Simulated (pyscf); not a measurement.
Structures and frequencies: ωB97X-D3(BJ)/def2-SVP in PySCF.

**Question.** For `[OH][Si]1([OH])[O][CH]1[F]` + `[FH]` -> `[OH][Si]([OH])([OH])[CH]([F])[F]`, a concerted two-bond exchange (singlet surface; C–O, F–H broken, C–F, H–O formed), PBE/def2-TZVP gives ΔE‡ = 0.52 eV and ΔE = -1.77 eV (zero: the separated reactants). In which direction and how far do r²SCAN/def2-TZVP, PBE0-D3(BJ)/def2-TZVP, ωB97M-D3(BJ)/def2-TZVP move these?

**Answer.** r²SCAN: ΔE‡ = 0.50 eV, ΔE = -1.94 eV; PBE0-D3(BJ): ΔE‡ = 0.73 eV, ΔE = -1.94 eV; ωB97M-D3(BJ): ΔE‡ = 0.70 eV, ΔE = -1.97 eV. PBE's barrier lies among them. Its reaction energy lies over all of them, by 0.16 to 0.19 eV. On the reactant side the descent ends in a bound adduct, 0.36 eV under the separated species and 1.09 eV under the saddle at ωB97X-D3(BJ)/def2-TZVP. One saddle was located; it need not be the lowest between these sides.
